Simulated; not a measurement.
Input for the program: R-RI-MP2/aug-cc-pVTZ on BF3 (SMILES FB(F)F) with ghost functions, monomers drawn apart or pushed together. Files ending in .json are basis or fitting sets from the Basis Set Exchange.

Input:
```yaml
crystal:
  periodic: [false, false, false]
  atoms:
    - {symbol: F, position_ang: [-0.55505574, -1.01569417, 0.57119223]}
    - {symbol: B, position_ang: [-0.06718219, 0.21498355, 0.94590464]}
    - {symbol: F, position_ang: [-0.79610066, 1.27626708, 0.45882683]}
    - {symbol: F, position_ang: [1.29214650, 0.34956323, 0.78141550]}
basis:
  gaussian:
    orbitals: aug-cc-pVTZ
    fitting: {mean_field: def2-universal-JKFIT, correlation: aug-cc-pVTZ-RIFIT.json}
    ghost_atoms:
      - {symbol: C, position_ang: [0.39335867, -0.81392626, 3.61394762]}
      - {symbol: N, position_ang: [-0.30489887, 0.24408682, 2.84508906]}
      - {symbol: H, position_ang: [1.45872525, -0.72936880, 3.41777904]}
      - {symbol: H, position_ang: [0.04431773, -1.77926516, 3.25763636]}
      - {symbol: H, position_ang: [0.19964161, -0.71578873, 4.68104211]}
      - {symbol: H, position_ang: [-0.00370595, 1.16697765, 3.14953613]}
      - {symbol: H, position_ang: [-1.30923883, 0.19716087, 3.00077010]}
magnetization: {spin_polarized: false}
correlation: {method: mp2, electrons: outside_noble_gas}
scf: {lower_state_search: off}
```

The head of its log:

```
WARN dft: RAYON_NUM_THREADS=4 ignored (pool sized by the plan → 4); use --threads N
Functional definition: HF
these checks for a lower state are left out or cut short: stability, starts, cluster_reference, orbital_swaps, neighbouring_geometries, increment
integrals: 0.62 GiB planned
548 factors; integrals over basis functions are off by at most 9.5e-1 eV
mean field: 0.99 GiB planned
mean field evaluation 1: about -8794.1491 eV, gradient 4.1e1 eV
mean field evaluation 2: about -8796.0443 eV, gradient 2.6e1 eV
mean field evaluation 4: about -8796.8852 eV, gradient 4.4e-1 eV
mean field -8796.88616281 eV, -323.2796037397 hartree, gradient 1.6e-6 eV, S^2 0.000000; 0 other end points of the search recorded, 0 dependent functions left out
4 core orbitals not correlated
866 factors; their error is unknown
reference -8796.88616281 eV, -323.2796037397 hartree; 12, 12 occupied and 375, 375 virtual orbitals, 866 factors
```

**Question.** What total energy does the run end on?

**Answer.** -324.1510 hartree.
